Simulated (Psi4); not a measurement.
**C2H6Mg (SMILES [CH3][Mg][CH3]): a chain of runs**

Wanted: a series of 10 runs (PBE-D4/def2-SVP, PBE0-D4/def2-TZVP, PBE-D4/def2-TZVPP, r2SCAN-D4/def2-TZVPP, B3LYP-D4/def2-TZVPP, PBE0-D4/def2-TZVPP, wB97M-V/def2-TZVPP, CCSD(T)/def2-TZVPP, and more) of C2H6Mg. 

Program for the calculation: Psi4 1.11.

## Step 1: Starting point

C2H6Mg has 9 atoms, charge 0, and is taken as a singlet. SMILES: `[CH3][Mg][CH3]`. The shape comes from GFN2-xTB, rattled, which is rough for such elements, and wasn't checked as a minimum. The run starts from this shape.

Bond lengths: C1–Mg2 2.109 Å, Mg2–C3 2.137 Å, C1–H4 1.102 Å, C1–H5 1.027 Å, C1–H6 1.171 Å, C3–H7 1.126 Å, C3–H8 1.019 Å, C3–H9 1.143 Å. Some angles: C1–Mg2–C3 118.1°, Mg2–C1–H4 114.7°, Mg2–C1–H5 109.2°, Mg2–C1–H6 110.2°, Mg2–C3–H7 114.9°, Mg2–C3–H8 106.8°, Mg2–C3–H9 110.1°, H4–C1–H5 106.7°, H4–C1–H6 101.4°, H5–C1–H6 114.5°.

## Step 2: A geometry optimisation at PBE-D4/def2-SVP (density fitting) (run 1)

The input, input.in:

```
memory 3300 mb

molecule {
  C     -0.891946     1.208788    -1.011532
  Mg    -0.935426    -0.412788     0.336834
  C      0.927026    -1.255004     0.961269
  H     -1.750799     1.257592    -1.700666
  H     -0.049135     1.140799    -1.593755
  H     -1.001965     2.220114    -0.431018
  H      0.944858    -2.379847     1.014327
  H      1.636618    -0.909867     0.317248
  H      1.193161    -0.885532     2.009760
  units angstrom
  symmetry c1
}

set {
  scf_type                df
  geom_maxiter            40
  max_force_g_convergence 0.0005
  opt_coordinates         both
}

e_tot, wfn = opt("pbe-d4/def2-SVP", return_wfn=True)
```

The run is started by

```
$ psi4 -i input.in -o input.out -n 2
```

input.out:

```text
[...]
  Running in c1 symmetry.
[...]
  Nuclear repulsion =   80.078568572921668
[...]
  Multiplicity = 1
[...]
  Nalpha       = 15
  Nbeta        = 15
[...]
    Number of basis functions: 76
[...]
   @DF-RKS iter   1:  -278.63267713705699    9.04023e-02   1.59027e-02 DIIS/ADIIS
[...]
   @DF-RKS iter   7:  -279.50793984990059   -7.85008e-11   6.98905e-09 DIIS
[...]
    Orbital Energies [Eh]
    ---------------------
    Doubly Occupied:
       1A    -46.213811     2A     -9.854595     3A     -9.854542
       4A     -2.918751     5A     -1.715915     6A     -1.715912
       7A     -1.705257     8A     -0.568765     9A     -0.566945
      10A     -0.317889    11A     -0.317796    12A     -0.316472
      13A     -0.316351    14A     -0.235837    15A     -0.193492
[...]
  @DF-RKS Final Energy:  -279.50793984990059
   => Energetics <=
    Nuclear Repulsion Energy =             78.4056465558944922
    One-Electron Energy =                -541.3601783128314082
    Two-Electron Energy =                 212.6951641879329031
    DFT Exchange-Correlation Energy =     -29.2450200642708751
    Empirical Dispersion Energy =          -0.0035522166256803
    VV10 Nonlocal Energy =                  0.0000000000000000
    Total Energy =                       -279.5079398499005947
[...]
 Multipole Moments:
 ------------------------------------------------------------------------------------
     Multipole            Electronic (a.u.)      Nuclear  (a.u.)        Total (a.u.)
 ------------------------------------------------------------------------------------
 L = 1.  Multiply by 2.5417464519 to convert [e a0] to [Debye]
 Dipole X            :         -0.0566808            0.0479522           -0.0087287
 Dipole Y            :         -0.0270907            0.0262558           -0.0008349
 Dipole Z            :          0.0128837           -0.0070198            0.0058639
 Magnitude           :                                                    0.0105486
[...]
  -Total Gradient:
     Atom            X                  Y                   Z
    ------   -----------------  -----------------  -----------------
       1       -0.000040435265     0.000077351295    -0.000209117652
       2       -0.000165207256     0.000183509639     0.000125402771
       3        0.000028057355    -0.000210927193     0.000062208551
       4       -0.000156700949    -0.000006660613    -0.000079082972
       5        0.000103017089     0.000008174622    -0.000121974641
       6        0.000092965423    -0.000086905423     0.000214701819
       7        0.000015304190    -0.000123357577    -0.000053090404
       8        0.000032227643     0.000041382506     0.000020324894
       9        0.000089091724     0.000115419164     0.000045800472
[...]
    Final optimized geometry and variables:
    Molecular point group: c1
    Full point group: C1
    Geometry (in Angstrom), charge = 0, multiplicity = 1:
    C           -1.057194793541     1.422582796145    -1.145065857383
    MG          -0.006536631138    -0.003081272488     0.001830448510
    C            1.065955721953    -1.418780184811     1.142038443534
    H           -2.027052201922     1.031575267783    -1.523541242627
    H           -0.475402885762     1.754198054015    -2.033065634810
    H           -1.287881885235     2.335194928851    -0.552774135503
    H            0.613879673199    -2.433406609800     1.088885042306
    H            2.117850143800    -1.517979663326     0.794825592826
    H            1.109856358697    -1.141528384696     2.218154770029
    Psi4 run time: 0:00:59.14
[...]
```

The script printed:

```text
Interior angle of 179.3 for bend B((0, 1, 2)) can't work in good torsion
Optimizer: Optimization complete!
```

It took 61 s on 2 threads of AMD EPYC 7R43 (Zen 3), shared host; peak memory 0.65 GiB.

Step by step:

```
step  energy from the first frame kept (eV)  largest force (eV/Å)
   0                                 0.0000                5.0948
   1                                -0.4523                1.5044
   2                                -0.5547                0.6660
   3                                -0.6141                0.4120
   4                                -0.6618                0.2047
   5                                -0.6872                0.2213
   6                                -0.7188                0.2703
   7                                -0.7686                0.2857
   8                                -0.8131                0.3127
   9                                -0.8528                0.3464
  10                                -0.8923                0.4286
  11                                -0.9235                0.2802
  12                                -0.9497                0.1937
  13                                -0.9682                0.1282
  14                                -0.9765                0.1728
  15                                -0.9805                0.1362
  16                                -0.9811                0.0732
  17                                -0.9821                0.0142
```

After the run. Bond lengths: C1–Mg2 2.110 Å, Mg2–C3 2.111 Å, C1–H4 1.112 Å, C1–H5 1.112 Å, C1–H6 1.112 Å, C3–H7 1.112 Å, C3–H8 1.112 Å, C3–H9 1.112 Å. Some angles: C1–Mg2–C3 179.3°, Mg2–C1–H4 112.4°, Mg2–C1–H5 112.0°, Mg2–C1–H6 111.6°, Mg2–C3–H7 112.3°, Mg2–C3–H8 111.8°, Mg2–C3–H9 112.1°, H4–C1–H5 106.8°, H4–C1–H6 106.8°, H5–C1–H6 106.8°.

## Step 3: A geometry optimisation at PBE0-D4/def2-TZVP (density fitting) (run 2)

The input, c2h6mg.inp:

```
memory 3.3 GB

molecule {
  0 1
  C     -1.446500     1.237348    -1.013871
  Mg    -0.395842    -0.188316     0.133025
  C      0.676651    -1.604015     1.273233
  H     -2.416357     0.846341    -1.392347
  H     -0.864708     1.568963    -1.901871
  H     -1.677187     2.149960    -0.421579
  H      0.224575    -2.618641     1.220080
  H      1.728545    -1.703214     0.926020
  H      0.720551    -1.326763     2.349349
  symmetry c1
}

set {
  basis def2-TZVP
  scf_type df
  geom_maxiter 80
  max_force_g_convergence 0.0002
}

E, wfn = optimize('pbe0-d4', return_wfn=True)
print_variables()
```

The run is started by

```
$ psi4 c2h6mg.inp c2h6mg.out -n 2
```

c2h6mg.out, shortened:

```text
[...]
  Running in c1 symmetry.
[...]
  Nuclear repulsion =   78.405650338770300
[...]
  Multiplicity = 1
[...]
  Nalpha       = 15
  Nbeta        = 15
[...]
    Number of basis functions: 130
[...]
   @DF-RKS iter   1:  -279.06408185731408   -3.34658e-01   8.67004e-03 ADIIS/DIIS
[...]
   @DF-RKS iter   7:  -279.70412749658470   -6.25278e-13   1.88747e-09 DIIS
[...]
  @DF-RKS Final Energy:  -279.70412749658470
   => Energetics <=
    Nuclear Repulsion Energy =             79.3753851468549669
    One-Electron Energy =                -543.7793444351873404
    Two-Electron Energy =                 206.9684445566390991
    DFT Exchange-Correlation Energy =     -22.2656279712079623
    Empirical Dispersion Energy =          -0.0029847936834769
    VV10 Nonlocal Energy =                  0.0000000000000000
    Total Energy =                       -279.7041274965847037
[...]
 Multipole Moments:
 ------------------------------------------------------------------------------------
     Multipole            Electronic (a.u.)      Nuclear  (a.u.)        Total (a.u.)
 ------------------------------------------------------------------------------------
 L = 1.  Multiply by 2.5417464519 to convert [e a0] to [Debye]
 Dipole X            :         -0.0151412            0.0103331           -0.0048081
 Dipole Y            :         -0.0113533            0.0073312           -0.0040221
 Dipole Z            :         -0.0003750           -0.0001624           -0.0005374
 Magnitude           :                                                    0.0062916
[...]
  -Total Gradient:
     Atom            X                  Y                   Z
    ------   -----------------  -----------------  -----------------
       1        0.000159196975     0.000099187902    -0.000000217739
       2       -0.000097440778    -0.000081430340    -0.000011775469
       3        0.000158671237     0.000154792853    -0.000012826026
       4       -0.000088296744    -0.000037848823    -0.000012078976
       5       -0.000035052071     0.000008430206     0.000036475917
       6        0.000000332376    -0.000027164826    -0.000025870823
       7       -0.000064171571    -0.000080698071    -0.000011692927
       8       -0.000053788699    -0.000010017595     0.000046748234
       9        0.000019406726    -0.000025959349    -0.000008588383
[...]
    Final optimized geometry and variables:
    Molecular point group: c1
[...]
```

On the terminal:

```text
Optimizer: Optimization complete!
```

Wall time 2.2 min (2 threads of AMD EPYC 7R43 (Zen 3), shared host); peak memory 1 GiB.

Steps, from the record of the run:

```
step  energy from the first frame kept (eV)  largest force (eV/Å)
   0                                 0.0000                0.5362
   2                                -0.0277                0.1318
   4                                -0.0235                0.1748
   6                                -0.0327                0.0410
   8                                -0.0273                0.2029
  10                                 0.0058                1.1049
  12                                -0.0090                0.5794
  14                                -0.0194                0.3015
  16                                -0.0191                0.2033
  18                                -0.0324                0.0654
  20                                -0.0330                0.0219
  22                                -0.0327                0.0480
  24                                -0.0330                0.0360
  26                                -0.0331                0.0207
  28                                -0.0331                0.0167
  29                                -0.0331                0.0114
```

After the run. Bond lengths: C1–Mg2 2.087 Å, Mg2–C3 2.087 Å, C1–H4 1.095 Å, C1–H5 1.095 Å, C1–H6 1.095 Å, C3–H7 1.095 Å, C3–H8 1.095 Å, C3–H9 1.095 Å. Some angles: C1–Mg2–C3 179.8°, Mg2–C1–H4 112.0°, Mg2–C1–H5 111.9°, Mg2–C1–H6 112.0°, Mg2–C3–H7 111.9°, Mg2–C3–H8 111.9°, Mg2–C3–H9 112.0°, H4–C1–H5 106.9°, H4–C1–H6 106.9°, H5–C1–H6 106.9°.


## Step 4: The energy at MP2/def2-QZVPP (density fitting, density fitting for correlation) (run 10)

The input, c2h6mg.in:

```
memory 3.3 GB

molecule mol {
  C     -2.71474087     2.30981035    -1.88957306
  Mg    -0.73927976    -0.35287423     0.24773365
  C      1.24882173    -3.00548279     2.38581703
  H     -4.73424771     2.32250742    -1.43547376
  H     -2.55870618     1.94156320    -3.92018393
  H     -2.01416459     4.23104577    -1.57142255
  H     -0.02019928    -4.24835755     3.44875963
  H      2.42936010    -4.22519518     1.20180912
  H      2.50476206    -2.10700117     3.76371839
  units bohr
  symmetry c1
}

set basis def2-QZVPP
set scf_type df
set num_frozen_docc 3

E = energy('mp2')
```

The run is started by

```
$ psi4 c2h6mg.in c2h6mg.out -n 2
```

c2h6mg.out:

```text
[...]
  Running in c1 symmetry.
[...]
  Nuclear repulsion =   79.375378813539854
[...]
  Multiplicity = 1
[...]
  Nalpha       = 15
  Nbeta        = 15
[...]
    Number of basis functions: 357
[...]
   @DF-RHF iter   1:  -278.60114226779586   -9.64104e-01   1.92170e-03 ADIIS/DIIS
[...]
   @DF-RHF iter   9:  -278.85547320162726   -4.66400e-10   9.35349e-09 DIIS
[...]
    Orbital Energies [Eh]
    ---------------------
    Doubly Occupied:
       1A    -48.994028     2A    -11.165814     3A    -11.165811
       4A     -3.738602     5A     -2.258699     6A     -2.258699
       7A     -2.255671     8A     -0.882271     9A     -0.879665
      10A     -0.510161    11A     -0.510001    12A     -0.508905
      13A     -0.508746    14A     -0.390795    15A     -0.339465
[...]
  @DF-RHF Final Energy:  -278.85547320162726
   => Energetics <=
    Nuclear Repulsion Energy =             79.3753788135398537
    One-Electron Energy =                -543.7270306976429310
    Two-Electron Energy =                 185.4961786824758576
    Total Energy =                       -278.8554732016272055
[...]
 Multipole Moments:
 ------------------------------------------------------------------------------------
     Multipole            Electronic (a.u.)      Nuclear  (a.u.)        Total (a.u.)
 ------------------------------------------------------------------------------------
 L = 1.  Multiply by 2.5417464519 to convert [e a0] to [Debye]
 Dipole X            :         -0.0158140            0.0103337           -0.0054803
 Dipole Y            :         -0.0118861            0.0073315           -0.0045545
 Dipole Z            :         -0.0004173           -0.0001602           -0.0005775
 Magnitude           :                                                    0.0071492
[...]
```

It took 9 s on 2 threads of AMD EPYC 7R43 (Zen 3), shared host; peak memory 1.1 GiB.

## Step 5: All runs side by side

```
run                                                                  level  geom maxiter  max force g convergence  energy (Eh)  dipole moment (D)  HOMO energy (eV)  LUMO energy (eV)  wall time
  1                                      PBE-D4/def2-SVP (density fitting)            40                   0.0005  -279.507940               0.03             -5.27             -1.00       61 s
  2                                    PBE0-D4/def2-TZVP (density fitting)            80                   0.0002  -279.704127               0.02             -6.46             -0.50    2.2 min
  3                                    PBE0-D4/def2-TZVP (density fitting)             –                        –  -279.704127               0.02                 –                 –    4.4 min
  4                                    PBE-D4/def2-TZVPP (density fitting)             –                        –  -279.672033               0.01             -5.29             -1.13       16 s
  5                                 r2SCAN-D4/def2-TZVPP (density fitting)             –                        –  -279.833235               0.02             -5.50             -0.69       38 s
  6                                  B3LYP-D4/def2-TZVPP (density fitting)             –                        –  -279.952771               0.02             -6.25             -0.77       19 s
  7                                   PBE0-D4/def2-TZVPP (density fitting)             –                        –  -279.706260               0.02             -6.46             -0.51       25 s
  8                                   wB97M-V/def2-TZVPP (density fitting)             –                        –  -279.844336               0.02             -8.73              0.42       58 s
  9  CCSD(T)/def2-TZVPP (density fitting, density fitting for correlation)             –                        –  -279.474318                  –             -9.24              1.23    4.4 min
 10      MP2/def2-QZVPP (density fitting, density fitting for correlation)             –                        –  -279.495333                  –             -9.24              0.93        9 s
```

## Step 6: What came out

```
                                                           quantity          value
                               run 10, MP2/def2-QZVPP: total energy  -279.49533 Eh
        run 10, MP2/def2-QZVPP: HOMO energy (Hartree–Fock orbitals)       -9.24 eV
        run 10, MP2/def2-QZVPP: LUMO energy (Hartree–Fock orbitals)        0.93 eV
      run 10, MP2/def2-QZVPP: HOMO–LUMO gap (Hartree–Fock orbitals)       10.17 eV
run 10, MP2/def2-QZVPP: correlation energy (3 core orbitals frozen)     -639.9 mEh
```

In words: Over runs 4, 5, 6, 7, 8 the HOMO–LUMO gap runs from 4.16 eV (PBE-D4/def2-TZVPP) to 9.15 eV (wB97M-V/def2-TZVPP). Totals of different functionals can't be ranked against each other. All runs together took 15 min, the longest 4.4 min.
